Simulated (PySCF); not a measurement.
How the spin-state energies of BF, started from a rough parent molecule geometry depend on the method. Geometries: PBE0-D3(BJ)/def2-SVP (PySCF; restricted for the singlet, unrestricted otherwise). Single points in def2-TZVP with PySCF; singlets are restricted closed-shell determinants, CCSD(T) of open shells rests on UHF. Energies in kcal/mol relative to the singlet. Runs at multiplicity 5 are not shown (unconverged, doubtful or too high), so this orders the listed states alone. The multiplicity alone is fixed; the spatial state is the one that the search reached.

Lowest PBE0-D3(BJ)/def2-SVP geometry:

```xyz
2

B     -0.3357    -0.2848    -0.4639
F      0.2925     0.3007     0.4620
```
Charge 0, spin multiplicity 1.

```
method                triplet   lowest
--------------------  -------  -------
PBE0-D3(BJ)                 ?        ?
B3LYP                    78.8  singlet
PBE                      74.6  singlet
r2SCAN                   69.6  singlet
TPSSh                    75.0  singlet
CCSD(T), frozen core     83.1  singlet
```

Task: What belongs in the gaps?

Result: 
- PBE0-D3(BJ), triplet: 73.8
- PBE0-D3(BJ), lowest: singlet

All methods put the singlet lowest.
